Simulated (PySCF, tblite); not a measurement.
# BCl3: Lewis adducts

What do calculations give for the Lewis adducts of BCl3 (`ClB(Cl)Cl`)?

Computed with tblite 0.8.0 and PySCF 2.14.0 and routines of our own; the level stands in each step. Atoms count from 0.

### 1 The system as given

4 atoms, charge 0, multiplicity 1; geometry from: start built from the parent or by distance geometry.

### 2 Relaxing the molecule with GFN2-xTB

Job settings and geometry (Å):

```
{"job": {"kind": "relax", "xc": "GFN2-xTB", "basis": "xTB"}, "charge": 0, "multiplicity": 1}
Cl    -0.892500    -1.602900    -0.031900
B     -0.026500     0.009000     0.056100
Cl    -0.887700     1.596700    -0.023500
Cl     1.827200     0.006800    -0.046400
```

The run is started by

```console
> OMP_NUM_THREADS=1 python redox_run.py task.json out
```

The driver reads the jobs from task.json and runs them one after another.

Standard output:

```text
step      E/eV     max force
  0    -406.95562    1.936
  1    -407.09989    1.561
  2    -407.27684    0.955
  3    -407.31008    0.241
  4    -407.31281    0.193
  5    -407.31420    0.149
  6    -407.31633    0.143
  7    -407.31746    0.084
  8    -407.31769    0.026
  9    -407.31772    0.010
 10    -407.31773    0.008
```

Along the way:

```csv
step,energy from step 0 (eV),largest force (eV/Å)
0,0.0000,1.9359
1,-0.1443,1.5608
2,-0.3212,0.9547
3,-0.3545,0.2409
4,-0.3572,0.1929
5,-0.3586,0.1486
6,-0.3607,0.1426
7,-0.3618,0.0840
8,-0.3621,0.0262
9,-0.3621,0.0103
10,-0.3621,0.0085
```

Close pairs (by a distance rule), those that changed most:

```csv
bond,before (Å),after (Å),change (Å)
B1–Cl3,1.857,1.723,-0.133
Cl0–B1,1.832,1.723,-0.108
B1–Cl2,1.808,1.724,-0.084
```

The final coordinates are the input of the step that follows.

### 3 Infrared spectrum with GFN2-xTB

Job settings and geometry (Å):

```
{"job": {"kind": "ir", "xc": "GFN2-xTB", "basis": "xTB"}, "charge": 0, "multiplicity": 1}
Cl    -0.854585    -1.491798    -0.009209
B      0.004605     0.002260    -0.012116
Cl    -0.857522     1.494808    -0.001524
Cl     1.727970     0.004276    -0.022858
```

Standard output:

```text
mode    cm-1     km/mol
  1     224.1      5.90
  2     224.5      5.78
  3     367.6     13.90
  4     427.1      0.00
  5     718.2     77.94
  6     718.5     77.77
ZPE 16.030  H(298)-E 30.893  G(298)-E -56.865 kJ/mol  S 294.34 J/(mol K)
```

The strongest bands and the atoms that carry them (share of the mass-weighted mode):

```csv
cm⁻¹,km/mol,atoms
224,5.9,"Cl0 34 %, Cl2 34 %, Cl3 27 %"
224,5.8,"Cl3 36 %, Cl2 29 %, Cl0 29 %"
368,13.9,B1 91 %
718,77.9,B1 85 %
718,77.8,B1 85 %
```

### 4 Geometry optimisation at PBE0-D3(BJ)/ma-def2-SVP

Job settings and geometry (Å):

```
{"job": {"xc": "PBE0", "basis": "ma-def2-SVP", "d3": "d3bj", "grid": 1, "kind": "geom"}, "charge": 0, "multiplicity": 1}
Cl    -0.854585    -1.491798    -0.009209
B      0.004605     0.002260    -0.012116
Cl    -0.857522     1.494808    -0.001524
Cl     1.727970     0.004276    -0.022858
```

Standard output:

```text
step   0  E = -1404.65362223  max force = 0.011987
step   1  E = -1404.65420797  max force = 0.003547
step   2  E = -1404.65427453  max force = 0.000178
step   3  E = -1404.65427488  max force = 0.000027
optimisation converged
```

Wall time 6.4 s (1 thread of Intel Xeon Platinum 8375C at 2.90GHz, shared host).

The steps of the relaxation:

```csv
step,energy from step 0 (eV),largest force component (eV/Å)
0,0.0000,0.6164
1,-0.0159,0.1824
2,-0.0177,0.0092
3,-0.0178,0.0014
```

Close pairs (by a distance rule), those that changed most:

```csv
bond,before (Å),after (Å),change (Å)
Cl0–B1,1.723,1.743,+0.020
B1–Cl3,1.723,1.743,+0.020
B1–Cl2,1.724,1.743,+0.020
```

The end geometry stands in the next job.

```csv
at the end point,value
point group (found at 0.08 Å tolerance),D3h
"rotational constants (GHz, main isotopes)","3.171, 3.168, 1.585"
dipole moment (D),0.00
```

### 5 Single point (BCl3): wB97X-D3(BJ)/ma-def2-TZVP

Geometry: PBE0-D3(BJ)/ma-def2-SVP.

Job settings and geometry (Å):

```
{"job": {"kind": "sp", "xc": "wB97X", "basis": "ma-def2-TZVP", "d3": "d3bj", "grid": 2}, "charge": 0, "multiplicity": 1}
Cl    -0.864095    -1.509217    -0.010887
B      0.005147     0.002139    -0.011492
Cl    -0.867937     1.511123     0.005866
Cl     1.748318     0.004439    -0.029192
```

Standard output:

```text
coarse grid: 5960 points
cycle   1  E = -1405.5984393181  dE =  5.819e-01  |g| = 4.700e-01  |ddm| = 1.569e+00
cycle   2  E = -1405.6118679240  dE = -1.343e-02  |g| = 4.883e-01  |ddm| = 6.524e-01
cycle   3  E = -1405.6688205441  dE = -5.695e-02  |g| = 2.449e-02  |ddm| = 2.906e-01
cycle   4  E = -1405.6691236018  dE = -3.031e-04  |g| = 6.210e-03  |ddm| = 4.371e-02
cycle   5  E = -1405.6691524759  dE = -2.887e-05  |g| = 1.340e-03  |ddm| = 1.892e-02
cycle   6  E = -1405.6691531380  dE = -6.620e-07  |g| = 4.360e-04  |ddm| = 2.802e-03
final grid: 46448 points
cycle   7  E = -1405.6564091585  dE = -2.945e-05  |g| = 6.995e-03  |ddm| = 1.716e-02
cycle   8  E = -1405.6564115135  dE = -2.355e-06  |g| = 2.922e-03  |ddm| = 4.206e-03
cycle   9  E = -1405.6564120953  dE = -5.817e-07  |g| = 1.388e-04  |ddm| = 1.588e-03
cycle  10  E = -1405.6564121021  dE = -6.846e-09  |g| = 6.257e-05  |ddm| = 1.777e-04
converged SCF energy = -1405.6564121021
```

Wall time 5.1 s (1 thread of Intel Xeon Platinum 8375C at 2.90GHz, shared host).

The fields below are evaluated on a grid from the run's orbitals.

Frontier orbitals at wB97X/ma-def2-TZVP, with the share of their density that lies nearest to each atom:

```csv
orbital,energy (eV),lies on
HOMO,-11.65,"Cl0, Cl2, Cl3 about 33 % each"
LUMO,0.34,"B1 58 %; Cl0, Cl2, Cl3 about 14 % each"
```

ELF in a plane through or near 4 of the atoms.

Values, 10 rows by 14 columns:
```
0.00 0.00 0.00 0.00 0.00 0.00 0.00 0.00 0.00 0.00 0.00 0.00 0.00 0.00
0.00 0.00 0.00 0.00 0.02 0.09 0.15 0.16 0.13 0.05 0.00 0.00 0.00 0.00
0.00 0.00 0.00 0.01 0.44 0.78 0.84 0.81 0.84 0.66 0.16 0.00 0.00 0.00
0.00 0.00 0.00 0.00 0.35 0.84 0.27 0.67 0.85 0.67 0.06 0.00 0.00 0.00
0.00 0.01 0.14 0.28 0.13 0.15 0.69 0.77 0.39 0.09 0.24 0.27 0.05 0.00
0.00 0.09 0.63 0.89 0.70 0.81 0.45 0.36 0.87 0.64 0.88 0.82 0.34 0.01
0.00 0.05 0.49 0.82 0.68 0.31 0.61 0.24 0.76 0.57 0.16 0.72 0.22 0.01
0.00 0.00 0.11 0.55 0.87 0.84 0.32 0.04 0.69 0.88 0.80 0.31 0.03 0.00
0.00 0.00 0.00 0.02 0.11 0.10 0.01 0.00 0.04 0.12 0.07 0.00 0.00 0.00
0.00 0.00 0.00 0.00 0.00 0.00 0.00 0.00 0.00 0.00 0.00 0.00 0.00 0.00
```
The map spans 8.2 Å across and 8.7 Å up, centred on the molecule. Atoms in the plane (x, y in Å): Cl0 (1.5, -0.9), B1 (0.0, 0.0), Cl2 (-1.5, -0.9), Cl3 (0.0, 1.7).

On the surface of density 0.002 e/bohr³ the electrostatic potential runs from -0.14 V near Cl2 to 1.46 V near B1.

### 6 Geometry optimisation with GFN2-xTB

This step treats BHCl3−, `Cl[BH-](Cl)Cl`.

Job settings and geometry (Å):

```
{"job": {"kind": "relax", "xc": "GFN2-xTB", "basis": "xTB"}, "charge": -1, "multiplicity": 1}
Cl    -0.847900    -1.515300    -0.016200
B     -0.005600     0.010800    -0.034500
Cl    -0.850500     1.503500     0.009100
Cl     1.745800     0.019100    -0.049800
H      0.051200    -0.128400     1.210200
```

Standard output:

```text
step      E/eV     max force
  0    -426.67665    5.207
  1    -427.56431    3.916
  2    -428.43625    3.475
  3    -428.61626    1.486
  4    -428.74876    1.085
  5    -428.84336    0.994
  6    -428.93197    0.919
  7    -428.96749    0.798
  8    -428.98492    0.351
  9    -428.98860    0.077
 10    -428.98878    0.053
 11    -428.98897    0.042
 12    -428.98917    0.028
 13    -428.98925    0.019
 14    -428.98928    0.013
 15    -428.98929    0.011
 16    -428.98930    0.011
 17    -428.98931    0.009
```

Relaxation path:

```csv
step,energy from step 0 (eV),largest force (eV/Å)
0,0.0000,5.2070
1,-0.8877,3.9161
2,-1.7596,3.4752
3,-1.9396,1.4855
4,-2.0721,1.0849
5,-2.1667,0.9944
6,-2.2553,0.9194
7,-2.2908,0.7984
8,-2.3083,0.3511
9,-2.3120,0.0772
10,-2.3121,0.0529
11,-2.3123,0.0415
12,-2.3125,0.0284
13,-2.3126,0.0194
14,-2.3126,0.0135
15,-2.3126,0.0114
16,-2.3127,0.0108
17,-2.3127,0.0086
```

Distances of close pairs at the start and the end, largest changes first:

```csv
bond,before (Å),after (Å),change (Å)
B1–Cl2,1.716,1.847,+0.131
Cl0–B1,1.743,1.848,+0.105
B1–Cl3,1.751,1.847,+0.096
B1–H4,1.254,1.190,-0.064
```

The next job starts from the end point, and lists it.

### 7 Infrared spectrum with GFN2-xTB

Job settings and geometry (Å):

```
{"job": {"kind": "ir", "xc": "GFN2-xTB", "basis": "xTB"}, "charge": -1, "multiplicity": 1}
Cl    -0.854244    -1.517312    -0.291953
B      0.021457    -0.025830     0.358386
Cl    -0.867952     1.494722    -0.196699
Cl     1.747766     0.003316    -0.298055
H      0.046067    -0.065290     1.547141
```

Standard output:

```text
mode    cm-1     km/mol
  1     200.0      1.70
  2     200.2      1.70
  3     297.0      5.30
  4     522.6     15.61
  5     523.2     15.56
  6     564.9      8.32
  7    1015.0    206.61
  8    1015.8    205.70
  9    2450.6    105.08
ZPE 40.609  H(298)-E 56.328  G(298)-E -34.871 kJ/mol  S 305.88 J/(mol K)
```

Which atoms move in the most intense modes:

```csv
cm⁻¹,km/mol,atoms
200,1.7,"Cl0 36 %, Cl2 30 %, Cl3 30 %"
297,5.3,"Cl2 29 %, Cl3 29 %, Cl0 29 %, B1 11 %"
523,15.6,"B1 79 %, Cl0 11 %"
523,15.6,B1 79 %
565,8.3,B1 72 %
1015,206.6,H4 92 %
1016,205.7,H4 92 %
2451,105.1,H4 93 %
```

### 8 Geometry optimisation at PBE0-D3(BJ)/ma-def2-SVP

This step treats BHCl3−, `Cl[BH-](Cl)Cl`.

Job settings and geometry (Å):

```
{"job": {"xc": "PBE0", "basis": "ma-def2-SVP", "d3": "d3bj", "grid": 1, "kind": "geom"}, "charge": -1, "multiplicity": 1}
Cl    -0.854244    -1.517312    -0.291953
B      0.021457    -0.025830     0.358386
Cl    -0.867952     1.494722    -0.196699
Cl     1.747766     0.003316    -0.298055
H      0.046067    -0.065290     1.547141
```

Standard output:

```text
step   0  E = -1405.34074756  max force = 0.013025
step   1  E = -1405.34230212  max force = 0.001833
step   2  E = -1405.34233166  max force = 0.000205
step   3  E = -1405.34233095  max force = 0.000117
optimisation converged
```

It took 7.1 s on 1 thread of Intel Xeon Platinum 8375C at 2.90GHz, shared host.

Relaxation path:

```csv
step,energy from step 0 (eV),largest force component (eV/Å)
0,0.0000,0.6698
1,-0.0423,0.0943
2,-0.0431,0.0105
3,-0.0431,0.0060
```

Close pairs (by a distance rule), those that changed most:

```csv
bond,before (Å),after (Å),change (Å)
B1–Cl2,1.847,1.883,+0.036
B1–Cl3,1.847,1.882,+0.034
Cl0–B1,1.848,1.882,+0.034
B1–H4,1.190,1.213,+0.023
```

The next job starts from the end point, and lists it.

```csv
at the end point,value
point group (found at 0.08 Å tolerance),C3v
"rotational constants (GHz, main isotopes)","2.937, 2.932, 1.530"
```

### 9 Single point (BHCl₃−): wB97X-D3(BJ)/ma-def2-TZVP

Geometry: PBE0-D3(BJ)/ma-def2-SVP.

Job settings and geometry (Å):

```
{"job": {"kind": "sp", "xc": "wB97X", "basis": "ma-def2-TZVP", "d3": "d3bj", "grid": 2}, "charge": -1, "multiplicity": 1}
Cl    -0.869671    -1.537049    -0.333130
B      0.016877    -0.026715     0.355987
Cl    -0.884487     1.533410    -0.189746
Cl     1.783564     0.010001    -0.290271
H      0.031002    -0.082180     1.567508
```

Standard output:

```text
coarse grid: 6584 points
cycle   1  E = -1406.3035902421  dE =  9.991e-02  |g| = 4.058e-01  |ddm| = 1.512e+00
cycle   2  E = -1406.3366278699  dE = -3.304e-02  |g| = 3.256e-01  |ddm| = 6.327e-01
cycle   3  E = -1406.3585407307  dE = -2.191e-02  |g| = 4.016e-02  |ddm| = 2.334e-01
cycle   4  E = -1406.3591034361  dE = -5.627e-04  |g| = 1.907e-02  |ddm| = 6.507e-02
cycle   5  E = -1406.3592285464  dE = -1.251e-04  |g| = 5.095e-03  |ddm| = 2.618e-02
cycle   6  E = -1406.3592451147  dE = -1.657e-05  |g| = 8.368e-04  |ddm| = 1.560e-02
cycle   7  E = -1406.3592457631  dE = -6.484e-07  |g| = 2.775e-04  |ddm| = 4.028e-03
final grid: 51824 points
cycle   8  E = -1406.3485629914  dE = -3.605e-05  |g| = 7.172e-03  |ddm| = 2.403e-02
cycle   9  E = -1406.3485656024  dE = -2.611e-06  |g| = 3.153e-03  |ddm| = 4.634e-03
cycle  10  E = -1406.3485664309  dE = -8.285e-07  |g| = 2.143e-04  |ddm| = 2.010e-03
cycle  11  E = -1406.3485664412  dE = -1.028e-08  |g| = 7.897e-05  |ddm| = 2.069e-04
cycle  12  E = -1406.3485664428  dE = -1.573e-09  |g| = 2.397e-05  |ddm| = 7.624e-05
converged SCF energy = -1406.3485664428
```

Wall time 6.2 s (1 thread of Intel Xeon Platinum 8375C at 2.90GHz, shared host); peak memory 0.59 GiB.

### 10 Single point (BHCl3−): wB97X-D3(BJ)/ma-def2-TZVP in cyclohexane

Geometry: PBE0-D3(BJ)/ma-def2-SVP.

Job settings and geometry (Å):

```
{"job": {"kind": "sp", "xc": "wB97X", "basis": "ma-def2-TZVP", "d3": "d3bj", "grid": 2, "solvent": "cyclohexane"}, "charge": -1, "multiplicity": 1}
Cl    -0.869671    -1.537049    -0.333130
B      0.016877    -0.026715     0.355987
Cl    -0.884487     1.533410    -0.189746
Cl     1.783564     0.010001    -0.290271
H      0.031002    -0.082180     1.567508
```

Standard output:

```text
final grid: 51824 points
cycle   1  E = -1406.3892092230  dE = -1.269e-04  |g| = 8.503e-03  |ddm| = 6.594e-02
cycle   2  E = -1406.3892219472  dE = -1.272e-05  |g| = 6.388e-03  |ddm| = 1.861e-02
cycle   3  E = -1406.3892324007  dE = -1.045e-05  |g| = 7.367e-04  |ddm| = 4.951e-03
cycle   4  E = -1406.3892326715  dE = -2.708e-07  |g| = 3.340e-04  |ddm| = 2.797e-03
cycle   5  E = -1406.3892326997  dE = -2.826e-08  |g| = 2.068e-05  |ddm| = 8.575e-04
cycle   6  E = -1406.3892327000  dE = -2.876e-10  |g| = 5.186e-06  |ddm| = 8.507e-05
converged SCF energy = -1406.3892327000
```

Wall time 3.2 s (1 thread of Intel Xeon Platinum 8375C at 2.90GHz, shared host); peak memory 0.63 GiB.

### 11 Single point (BCl₃): wB97X-D3(BJ)/ma-def2-TZVP in cyclohexane

Geometry: PBE0-D3(BJ)/ma-def2-SVP.

Job settings and geometry (Å):

```
{"job": {"kind": "sp", "xc": "wB97X", "basis": "ma-def2-TZVP", "d3": "d3bj", "grid": 2, "solvent": "cyclohexane"}, "charge": 0, "multiplicity": 1}
Cl    -0.864095    -1.509217    -0.010887
B      0.005147     0.002139    -0.011492
Cl    -0.867937     1.511123     0.005866
Cl     1.748318     0.004439    -0.029192
```

Standard output:

```text
final grid: 46448 points
cycle   1  E = -1405.6567952566  dE = -4.127e-06  |g| = 1.720e-03  |ddm| = 1.321e-02
cycle   2  E = -1405.6567956521  dE = -3.955e-07  |g| = 1.479e-03  |ddm| = 3.578e-03
cycle   3  E = -1405.6567962104  dE = -5.583e-07  |g| = 1.489e-04  |ddm| = 9.466e-04
cycle   4  E = -1405.6567962281  dE = -1.766e-08  |g| = 3.937e-05  |ddm| = 6.521e-04
cycle   5  E = -1405.6567962289  dE = -7.560e-10  |g| = 8.837e-06  |ddm| = 8.464e-05
converged SCF energy = -1405.6567962289
```

It took 2.4 s on 1 thread of Intel Xeon Platinum 8375C at 2.90GHz, shared host; peak memory 0.59 GiB.

### 12 Single point (H−): wB97X-D3(BJ)/aug-cc-pVQZ in cyclohexane

Geometry: atom.

Job settings and geometry (Å):

```
{"job": {"kind": "sp", "xc": "wB97X", "basis": "aug-cc-pVQZ", "d3": "d3bj", "grid": 2, "solvent": "cyclohexane"}, "charge": -1, "multiplicity": 1}
H      0.000000     0.000000     0.000000
```

Standard output:

```text
final grid: 5376 points
cycle   1  E = -0.5963284504  dE = -7.394e-03  |g| = 3.440e-02  |ddm| = 3.410e-01
cycle   2  E = -0.5974650200  dE = -1.137e-03  |g| = 1.270e-02  |ddm| = 1.596e-01
cycle   3  E = -0.5977424056  dE = -2.774e-04  |g| = 2.000e-03  |ddm| = 1.072e-01
cycle   4  E = -0.5977511321  dE = -8.727e-06  |g| = 1.081e-04  |ddm| = 2.377e-02
cycle   5  E = -0.5977511408  dE = -8.698e-09  |g| = 9.387e-06  |ddm| = 9.843e-04
converged SCF energy = -0.5977511408
```

Wall time 0.06 s (1 thread of Intel Xeon Platinum 8375C at 2.90GHz, shared host).

### 13 Relaxing the molecule with GFN2-xTB

This step treats BCl3F−, `F[B-](Cl)(Cl)Cl`.

Job settings and geometry (Å):

```
{"job": {"kind": "relax", "xc": "GFN2-xTB", "basis": "xTB"}, "charge": -1, "multiplicity": 1}
Cl    -0.847900    -1.515300    -0.016200
B     -0.005600     0.010800    -0.034500
Cl    -0.850500     1.503500     0.009100
Cl     1.745800     0.019100    -0.049800
F      0.148500     0.074600    -1.471400
```

Standard output:

```text
step      E/eV     max force
  0    -542.73561    5.901
  1    -543.88192    3.696
  2    -544.78364    2.024
  3    -544.96773    0.915
  4    -545.03027    0.943
  5    -545.12274    0.872
  6    -545.18161    0.577
  7    -545.20419    0.308
  8    -545.20783    0.124
  9    -545.20845    0.074
 10    -545.20871    0.058
 11    -545.20903    0.061
 12    -545.20914    0.034
 13    -545.20917    0.011
 14    -545.20917    0.010
 15    -545.20918    0.014
 16    -545.20919    0.015
 17    -545.20920    0.010
 18    -545.20920    0.004
```

Relaxation path:

```csv
step,energy from step 0 (eV),largest force (eV/Å)
0,0.0000,5.9006
1,-1.1463,3.6963
2,-2.0480,2.0244
3,-2.2321,0.9153
4,-2.2947,0.9434
5,-2.3871,0.8719
6,-2.4460,0.5774
7,-2.4686,0.3079
8,-2.4722,0.1237
9,-2.4728,0.0736
10,-2.4731,0.0581
11,-2.4734,0.0613
12,-2.4735,0.0337
13,-2.4736,0.0110
14,-2.4736,0.0102
15,-2.4736,0.0140
16,-2.4736,0.0154
17,-2.4736,0.0102
18,-2.4736,0.0037
```

Close pairs (by a distance rule), those that changed most:

```csv
bond,before (Å),after (Å),change (Å)
B1–Cl2,1.716,1.859,+0.143
Cl0–B1,1.743,1.858,+0.115
B1–Cl3,1.751,1.859,+0.107
B1–F4,1.447,1.366,-0.081
```

The next job starts from the end point, and lists it.

### 14 Infrared spectrum with GFN2-xTB

Job settings and geometry (Å):

```
{"job": {"kind": "ir", "xc": "GFN2-xTB", "basis": "xTB"}, "charge": -1, "multiplicity": 1}
Cl    -0.837537    -1.513598     0.165059
B      0.039381     0.020390    -0.410446
Cl    -0.852998     1.521282     0.226241
Cl     1.783308     0.016450     0.232240
F      0.058246     0.048145    -1.775908
```

Standard output:

```text
mode    cm-1     km/mol
  1     182.0      0.43
  2     182.0      0.43
  3     266.2      3.27
  4     299.8      8.53
  5     299.9      8.36
  6     425.5      2.66
  7     568.4    105.33
  8     568.6    105.23
  9     982.6    229.12
ZPE 22.579  H(298)-E 40.805  G(298)-E -56.028 kJ/mol  S 324.78 J/(mol K)
```

Which atoms move in the most intense modes:

```csv
cm⁻¹,km/mol,atoms
182,0.4,"Cl2 33 %, Cl0 32 %, Cl3 19 %, F4 15 %"
266,3.3,"Cl2 22 %, Cl3 22 %, F4 22 %, Cl0 22 %"
300,8.5,"F4 44 %, Cl3 35 %, Cl2 16 %"
300,8.4,"F4 44 %, Cl0 32 %, Cl2 22 %"
426,2.7,"F4 30 %, Cl2 18 %, Cl0 18 %, Cl3 18 %"
568,105.3,B1 90 %
569,105.2,B1 90 %
983,229.1,"B1 67 %, F4 33 %"
```

### 15 Geometry optimisation at PBE0-D3(BJ)/ma-def2-SVP

This step treats BCl3F−, `F[B-](Cl)(Cl)Cl`.

Job settings and geometry (Å):

```
{"job": {"xc": "PBE0", "basis": "ma-def2-SVP", "d3": "d3bj", "grid": 1, "kind": "geom"}, "charge": -1, "multiplicity": 1}
Cl    -0.837537    -1.513598     0.165059
B      0.039381     0.020390    -0.410446
Cl    -0.852998     1.521282     0.226241
Cl     1.783308     0.016450     0.232240
F      0.058246     0.048145    -1.775908
```

Standard output:

```text
step   0  E = -1504.49206657  max force = 0.008700
step   1  E = -1504.49270819  max force = 0.001601
step   2  E = -1504.49274073  max force = 0.000222
step   3  E = -1504.49274259  max force = 0.000133
optimisation converged
```

Run time: 10 s. Hardware: 1 thread of Intel Xeon Platinum 8375C at 2.90GHz, shared host.

The steps of the relaxation:

```csv
step,energy from step 0 (eV),largest force component (eV/Å)
0,0.0000,0.4474
1,-0.0175,0.0823
2,-0.0183,0.0114
3,-0.0184,0.0068
```

Close pairs (by a distance rule), those that changed most:

```csv
bond,before (Å),after (Å),change (Å)
Cl0–B1,1.858,1.883,+0.025
B1–Cl2,1.859,1.882,+0.024
B1–Cl3,1.859,1.882,+0.023
B1–F4,1.366,1.372,+0.006
```

The end geometry stands in the next job.

```csv
at the end point,value
point group (found at 0.08 Å tolerance),C3v
"rotational constants (GHz, main isotopes)","2.193, 2.191, 1.536"
```

### 16 Single point (BCl₃F−): wB97X-D3(BJ)/ma-def2-TZVP

Geometry: PBE0-D3(BJ)/ma-def2-SVP.

Job settings and geometry (Å):

```
{"job": {"kind": "sp", "xc": "wB97X", "basis": "ma-def2-TZVP", "d3": "d3bj", "grid": 2}, "charge": -1, "multiplicity": 1}
Cl    -0.844816    -1.536558     0.159248
B      0.038678     0.022212    -0.419302
Cl    -0.850665     1.529761     0.273237
Cl     1.808631     0.003068     0.219195
F      0.040809     0.073040    -1.790152
```

Standard output:

```text
coarse grid: 7048 points
cycle   1  E = -1505.6210204832  dE =  3.058e-01  |g| = 6.524e-01  |ddm| = 1.651e+00
cycle   2  E = -1505.6458809657  dE = -2.486e-02  |g| = 6.839e-01  |ddm| = 7.559e-01
cycle   3  E = -1505.7159673032  dE = -7.009e-02  |g| = 6.036e-02  |ddm| = 3.109e-01
cycle   4  E = -1505.7167499452  dE = -7.826e-04  |g| = 2.873e-02  |ddm| = 7.881e-02
cycle   5  E = -1505.7169067211  dE = -1.568e-04  |g| = 6.663e-03  |ddm| = 3.036e-02
cycle   6  E = -1505.7169224476  dE = -1.573e-05  |g| = 2.948e-03  |ddm| = 1.470e-02
cycle   7  E = -1505.7169250217  dE = -2.574e-06  |g| = 4.943e-04  |ddm| = 4.870e-03
final grid: 58056 points
cycle   8  E = -1505.7074703528  dE = -6.846e-05  |g| = 9.973e-03  |ddm| = 3.504e-02
cycle   9  E = -1505.7074723155  dE = -1.963e-06  |g| = 7.861e-03  |ddm| = 7.018e-03
cycle  10  E = -1505.7074792370  dE = -6.922e-06  |g| = 1.447e-03  |ddm| = 3.219e-03
cycle  11  E = -1505.7074794976  dE = -2.605e-07  |g| = 1.432e-04  |ddm| = 7.384e-04
cycle  12  E = -1505.7074795034  dE = -5.813e-09  |g| = 3.685e-05  |ddm| = 1.746e-04
converged SCF energy = -1505.7074795034
```

Wall time 5.8 s (1 thread of Intel Xeon Platinum 8375C at 2.90GHz, shared host); peak memory 0.7 GiB.

(Part 1 of 3 ends here.)
